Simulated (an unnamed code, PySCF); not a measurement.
Species: C5H8, net charge 0, singlet state. 
Structure (B3LYP-D3(BJ)/def2-TZVP (unnamed code) minimum search):
SMILES: C=C/C=C\C
```xyz
13

C      2.3767    -0.1883     0.1609
C      1.0501    -0.3386     0.1786
C      0.1174     0.6739    -0.2797
C     -1.2188     0.5882    -0.2895
C     -2.0607    -0.5604     0.1651
H      3.0414    -0.9663     0.5113
H      2.8364     0.7220    -0.2065
H      0.6386    -1.2683     0.5559
H      0.5694     1.5897    -0.6497
H     -1.7699     1.4435    -0.6685
H     -2.7426    -0.2459     0.9609
H     -2.6871    -0.9258    -0.6541
H     -1.4742    -1.3980     0.5379
```
Charge 0, spin multiplicity 1.
Unstable Hartree-Fock reference: C=C/C=C\C.

Quantity: enthalpy of formation at 298 K (from the atomisation energy, B3LYP-D3(BJ)/def2-TZVP harmonic zero-point and thermal terms from PySCF, and the atoms' enthalpies of formation in the G2/97 table; no spin-orbit terms, and no core term in the frozen-core levels), in kcal/mol. Cores are frozen in the correlated levels unless marked. UHF or UKS for open shells. No spin-orbit coupling. Non-relativistic. The coupled-cluster limit lacks core correlation, which all-electron functionals hold. Basis-set limits of correlation are two-point, X^-3; Hartree-Fock from the larger set. [CCSD(T)-MP2]/basis is that difference in the basis named.

Measured: 19.5 kcal/mol (CRC Handbook, as tabulated in the package chemicals); it holds spin-orbit and relativistic effects, and any other conformers, which these rows lack, and core correlation, which the frozen-core levels lack. This is an older compilation, not checked against later work.

Task: Rank these levels by their absolute error against the measured value, smallest first: SVWN5/def2-TZVPD (unnamed code); RI-MP2/CBS(cc-pVTZ,cc-pVQZ)+[CCSD(T)-MP2]/cc-pVTZ (unnamed code); B97M-V/def2-TZVPD (unnamed code); CCSD/STO-3G (unnamed code).

Result: B97M-V/def2-TZVPD (19.5 kcal/mol, error 0.0), RI-MP2/CBS(cc-pVTZ,cc-pVQZ)+[CCSD(T)-MP2]/cc-pVTZ (22.9 kcal/mol, error 3.4), CCSD/STO-3G (-17.2 kcal/mol, error -36.7), SVWN5/def2-TZVPD (-157.4 kcal/mol, error -176.9)
